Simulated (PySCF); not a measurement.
Work out the structure from these simulated measurements.

Elements present: C, F and H. Monoisotopic mass: 110.0532 u.

* UV, strongest line: among the 10 lowest singlet transitions: S7 at 6.90 eV (180 nm, f = 0.686) [TDDFT B3LYP/def2-SVPD]
* NMR, other nuclei: isotropic shieldings of nuclei other than C and H, by class: 288 (1 F) ppm [GIAO B3LYP/pcSseg-1]
* 1H NMR: chemical shifts (computed TMS as zero) by class: 7.16 (1 H), 7.15 (1 H), 7.00 (1 H), 6.96 (1 H), 2.32 (3 H) ppm [GIAO B3LYP/pcSseg-1]
* Polarisability: 81.5 au [B3LYP/def2-SVPD]
* Triplet: lowest triplet excitation (Tamm–Dancoff): 4.10 eV [TDA B3LYP/def2-SVPD]
* 13C NMR: chemical shifts (computed TMS as zero) by class: 171.0 (1 C), 136.9 (1 C), 133.3 (1 C), 131.6 (1 C), 129.0 (1 C), 120.2 (1 C), 17.9 (1 C) ppm [GIAO B3LYP/pcSseg-1]
* UV, first state: lowest singlet excitation: 5.27 eV (235 nm, f = 0.012) [TDDFT B3LYP/def2-SVPD]
* Rotational structure: rotational constants A, B, C: 3.264, 2.182, 1.318 GHz [PBE0-D3(BJ)/def2-SVP]
* Dipole: 1.21 D [B3LYP/def2-SVPD]

The electronic properties come from PySCF, for the isolated species, density fitting. Levels stand in brackets. Geometry: PBE0-D3(BJ)/def2-SVP; no solvent, vibrations or thermal averaging. NMR values are class means; diastereotopic atoms form classes of their own.

Question: Which formula fits the mass and the elements?

Answer: C7H7F (calculated 110.0532). No other formula that holds each of these elements comes within 0.0003 u with a fitting electron parity and a possible valence count.

Question: Give a SMILES that accounts for the data.

Answer: Numbering: `[CH3:1][c:2]1[cH:3][cH:4][cH:5][cH:6][c:7]1[F:8]`. Its formula, C7H7F, gives 4 degrees of unsaturation: 1 ring and 3 π bonds in the structure found (Kekulé form). 7 carbons fall into 7 classes; from least to most shielded: aromatic C–F carbon [C7] (171.0 ppm), aromatic CH carbon [C3] (136.9 ppm), aromatic CH carbon [C5] (133.3 ppm), substituted aromatic carbon [C2] (131.6 ppm), aromatic CH carbon [C4] (129.0 ppm), aromatic CH carbon [C6] (120.2 ppm), benzylic-type carbon [C1] (17.9 ppm). Hydrogen classes from least to most shielded: 1 H on an aromatic CH carbon, C3 (7.16 ppm), 1 H on an aromatic CH carbon, C5 (7.15 ppm), 1 H on an aromatic CH carbon, C4 (7.00 ppm), 1 H on an aromatic CH carbon, C6 (6.96 ppm), 3 H on a benzylic-type carbon, C1 (2.32 ppm, a mean of values up to 0.7 ppm apart in this geometry). The other shieldings belong to: 288 ppm, aryl fluorine [F8]. By its constants the optimised geometry is an asymmetric top. Structure: `Cc1ccccc1F`. Computed isomers that give other values at the same levels: `Cc1cccc(F)c1` (rotational constant A: 3.663 GHz; this holds for the one conformer computed); `C#C[C@@H]1C[C@]12C[C@@H]2F` (rotational constant A: 3.690 GHz; this holds for the one conformer computed); `FCc1ccccc1` (rotational constant A: 4.951 GHz; this holds for the one conformer computed). The assignments are read from this structure; whether some other isomer fits the data as well wasn't checked.

Wall times with 15 atoms in the input: B3LYP/pcSseg-1 NMR shielding, 19 s; PBE0-D3(BJ)/def2-SVP geometry optimisation (4 runs), 42 to 75 s each; TDDFT B3LYP/def2-SVPD, 2.5 min. They ran on one thread (processor not recorded). This isn't a like-for-like benchmark.
